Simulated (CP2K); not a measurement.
# UPade/SZV-MOLOPT-SR-GTH (core potential) run of BF2 (SMILES F[B]F)

Aim: the energy change on altering one bond length of BF2 at UPade/SZV-MOLOPT-SR-GTH (core potential), from 2 runs. 

The calculation is run with CP2K 2026.2.

2 further runs of the same task are left out: 2 set aside as unsound or not needed.

## 1. The molecule

BF2: 3 atoms, total charge 0, spin state doublet. SMILES: `F[B]F`. The shape is that of a PBE0-D4/def2-TZVP optimisation.

Bond lengths: F1–B2 1.306 Å, B2–F3 1.306 Å. Angles: F1–B2–F3 121.1°.

## 2. The energy at UPade/SZV-MOLOPT-SR-GTH (core potential)

Input file calc.inp:

```
&GLOBAL
  PROJECT calc
  RUN_TYPE ENERGY
  PRINT_LEVEL MEDIUM
&END GLOBAL

&FORCE_EVAL
  METHOD QS
  &DFT
    BASIS_SET_FILE_NAME BASIS_MOLOPT
    POTENTIAL_FILE_NAME GTH_POTENTIALS
    MULTIPLICITY 2
    UKS T
    &QS
      METHOD GPW
      EPS_DEFAULT 1.0E-10
    &END QS
    &MGRID
      CUTOFF 400
      REL_CUTOFF 50
      NGRIDS 4
    &END MGRID
    &POISSON
      PERIODIC NONE
      POISSON_SOLVER MULTIPOLE
    &END POISSON
    &SCF
      SCF_GUESS ATOMIC
      EPS_SCF 1.0E-06
      MAX_SCF 100
      ADDED_MOS 5
      &DIAGONALIZATION
        ALGORITHM STANDARD
      &END DIAGONALIZATION
      &MIXING
        METHOD DIRECT_P_MIXING
        ALPHA 0.4
      &END MIXING
    &END SCF
    &XC
      &XC_FUNCTIONAL PADE
      &END XC_FUNCTIONAL
    &END XC
    &PRINT
      &MOMENTS
        PERIODIC F
        REFERENCE COM
        MAX_MOMENT 1
      &END MOMENTS
      &MO ON
        ENERGIES T
        OCCUPATION_NUMBERS T
        NDIGITS 6
        &EACH
          QS_SCF 0
        &END EACH
        ADD_LAST NUMERIC
      &END MO
      &HIRSHFELD OFF
      &END HIRSHFELD
    &END PRINT
  &END DFT
  &SUBSYS
    &CELL
      ABC 8.3 8.8 7.5
      PERIODIC NONE
    &END CELL
    &COORD
      F      0.513100    -1.044300     0.160000
      B      0.279000     0.240500     0.181300
      F     -0.802900     0.738900    -0.354600
    &END COORD
    &TOPOLOGY
      &CENTER_COORDINATES
      &END CENTER_COORDINATES
    &END TOPOLOGY
    &KIND F
      BASIS_SET SZV-MOLOPT-SR-GTH-q7
      POTENTIAL GTH-PADE-q7
    &END KIND
    &KIND B
      BASIS_SET SZV-MOLOPT-SR-GTH-q3
      POTENTIAL GTH-PADE-q3
    &END KIND
  &END SUBSYS
&END FORCE_EVAL
```

Run with:

```console
$ OMP_NUM_THREADS=1 cp2k.psmp -i calc.inp > calc.out 2>&1
```

Log:

```text
CP2K| version string:                                       CP2K version 2026.2
[...]
 GLOBAL| Method name                                                        CP2K
[...]
 GLOBAL| Run type                                                         ENERGY
[...]
 *** WARNING in qs_environment.F:2191 :: More ADDED_MOs requested for beta ***
 *** spin than available.                                                  ***
 *** WARNING in qs_environment.F:2210 :: More added MOs requested than     ***
 *** available. The full set of unoccupied MOs will be used. Use           ***
 *** 'ADDED_MOS -1' to always use all available MOs and to get rid of this ***
[...]
 DFT| Spin unrestricted (spin-polarized) Kohn-Sham calculation               UKS
 DFT| Multiplicity                                                             2
[...]
 DFT| Charge                                                                   0
[...]
 FUNCTIONAL| PADE:
 QS| Method:                                                                 GPW
[...]
 QS| Density cutoff [a.u.]:                                                200.0
[...]
 QS| Relative density cutoff [a.u.]:                                        25.0
[...]
                             - Atoms:                                          3
[...]
                             - Spherical basis functions:                     12
[...]
 Number of electrons:                                                          9
[...]
     1 P_Mix/Diag. 0.40E+00    0.9     0.89118761       -51.1399713409 -5.11E+01
[...]
    12 DIIS/Diag.  0.68E-06    0.9     0.00000043       -51.0997939155 -2.80E-10
  *** SCF run converged in    12 steps ***
[...]
  Overlap energy of the core charge distribution:               0.00000641102307
  Self energy of the core charge distribution:               -132.35963406932140
  Core Hamiltonian energy:                                     38.11700127109882
  Hartree energy:                                              53.28570176671004
  Exchange-correlation energy:                                -10.14286929499342
  Total energy:                                               -51.09979391548291
[...]
  Ideal and single determinant S**2 :                    0.750000       0.751729
[...]
                     Mulliken Population Analysis
 #  Atom  Element  Kind  Atomic population (alpha,beta) Net charge  Spin moment
       1     F        1         3.689932     3.658812    -0.348744     0.031120
       2     B        2         1.620218     0.682363     0.697420     0.937855
       3     F        1         3.689851     3.658825    -0.348676     0.031025
 # Total charge and spin        9.000000     8.000000     0.000000     1.000000
[...]
  Dipole moment [Debye]
    X=  0.4165954E+00 Y=  0.3876864E+00 Z=  0.2735723E+00  Total=      0.6314224
 ENERGY| Total FORCE_EVAL ( QS ) energy [hartree]            -51.099793915482906
[...]
```

It took 14 s on 1 thread of Intel Xeon Platinum 8488C (Sapphire Rapids), shared host; peak memory 0.55 GiB.

## 3. The distorted shape

Input file mol.inp:

```
&GLOBAL
  PROJECT_NAME mol
  RUN_TYPE ENERGY
  PRINT_LEVEL MEDIUM
&END
&FORCE_EVAL
  METHOD Quickstep
  &DFT
    BASIS_SET_FILE_NAME BASIS_MOLOPT
    POTENTIAL_FILE_NAME GTH_POTENTIALS
    MULTIPLICITY 2
    LSD T
    &QS
      METHOD GPW
      EPS_DEFAULT 1.0E-10
    &END
    &MGRID
      CUTOFF 400
      REL_CUTOFF 50
      NGRIDS 4
    &END
    &POISSON
      PERIODIC NONE
      POISSON_SOLVER MULTIPOLE
    &END
    &SCF
      SCF_GUESS ATOMIC
      EPS_SCF 1.0E-06
      MAX_SCF 100
      ADDED_MOS 10
      &DIAGONALIZATION
        ALGORITHM STANDARD
      &END
      &MIXING
        METHOD DIRECT_P_MIXING
        ALPHA 0.4
      &END
    &END
    &XC
      &XC_FUNCTIONAL PADE
      &END
    &END
    &PRINT
      &MOMENTS
        PERIODIC F
        REFERENCE COM
        MAX_MOMENT 1
      &END
      &MO ON
        ENERGIES T
        OCCUPATION_NUMBERS T
        NDIGITS 6
        &EACH
          QS_SCF 0
        &END
        ADD_LAST NUMERIC
      &END
      &HIRSHFELD OFF
      &END
    &END
  &END
  &SUBSYS
    &CELL
      ABC 8.4 9.2 7.5
      PERIODIC NONE
    &END
    &COORD
      F      0.583336    -1.429774     0.153609
      B      0.279000     0.240500     0.181300
      F     -0.802900     0.738900    -0.354600
    &END
    &TOPOLOGY
      &CENTER_COORDINATES
      &END
    &END
    &KIND F
      BASIS_SET SZV-MOLOPT-SR-GTH-q7
      POTENTIAL GTH-PADE-q7
    &END
    &KIND B
      BASIS_SET SZV-MOLOPT-SR-GTH-q3
      POTENTIAL GTH-PADE-q3
    &END
  &END
&END
```

Run with:

```console
$ OMP_NUM_THREADS=1 cp2k.psmp -i mol.inp -o mol.out
```

Log, shortened:

```text
CP2K| version string:                                       CP2K version 2026.2
[...]
 GLOBAL| Method name                                                        CP2K
[...]
 GLOBAL| Run type                                                         ENERGY
[...]
 DFT| Spin unrestricted (spin-polarized) Kohn-Sham calculation               UKS
 DFT| Multiplicity                                                             2
[...]
 DFT| Charge                                                                   0
[...]
 FUNCTIONAL| PADE:
 QS| Method:                                                                 GPW
[...]
 QS| Density cutoff [a.u.]:                                                200.0
[...]
 QS| Relative density cutoff [a.u.]:                                        25.0
[...]
                             - Atoms:                                          3
[...]
                             - Spherical basis functions:                     12
[...]
 Number of electrons:                                                          9
[...]
     1 P_Mix/Diag. 0.40E+00    1.1     0.87274627       -51.0001017660 -5.10E+01
[...]
    13 DIIS/Diag.  0.56E-06    1.0     0.00000073       -51.0880414029 -1.49E-10
  *** SCF run converged in    13 steps ***
[...]
  Overlap energy of the core charge distribution:               0.00000320405970
  Self energy of the core charge distribution:               -132.35963406932140
  Core Hamiltonian energy:                                     37.79661575437071
  Hartree energy:                                              53.51283550472396
  Exchange-correlation energy:                                -10.03786179668698
  Total energy:                                               -51.08804140285400
[...]
  Ideal and single determinant S**2 :                    0.750000       0.752917
[...]
                     Mulliken Population Analysis
 #  Atom  Element  Kind  Atomic population (alpha,beta) Net charge  Spin moment
       1     F        1         3.726405     3.622611    -0.349016     0.103794
       2     B        2         1.603061     0.719009     0.677931     0.884052
[...]
  Dipole moment [Debye]
    X=  0.1815214E-01 Y=  0.1605465E+01 Z=  0.1969460E+00  Total=      1.6176017
 ENERGY| Total FORCE_EVAL ( QS ) energy [hartree]            -51.088041402853996
[...]
```

It took 16 s on 1 thread of Intel Xeon Platinum 8488C (Sapphire Rapids), shared host; peak memory 0.61 GiB.

## 4. What came out

Level: UPade/SZV-MOLOPT-SR-GTH (core potential).

```
                                                         quantity         value
                                        first shape: total energy  -51.09979 Eh
                                       first shape: dipole moment        0.63 D
                  first shape: HOMO energy (highest over α and β)      -5.37 eV
                   first shape: LUMO energy (lowest over α and β)      -2.93 eV
                                                first shape: ⟨S²⟩         0.752
                                    distorted shape: total energy  -51.08804 Eh
                                   distorted shape: dipole moment        1.62 D
              distorted shape: HOMO energy (highest over α and β)      -6.31 eV
               distorted shape: LUMO energy (lowest over α and β)      -4.16 eV
                                            distorted shape: ⟨S²⟩         0.753
energy change with the F1–B2 bond stretched from 1.306 to 1.698 Å      0.320 eV
```

**Reading.** With the F1–B2 bond stretched from 1.306 to 1.698 Å the energy rises by 0.32 eV (7.4 kcal/mol). The first shape isn't relaxed at this level, so the change isn't measured from a minimum. The minimal basis adds a large error of its own.
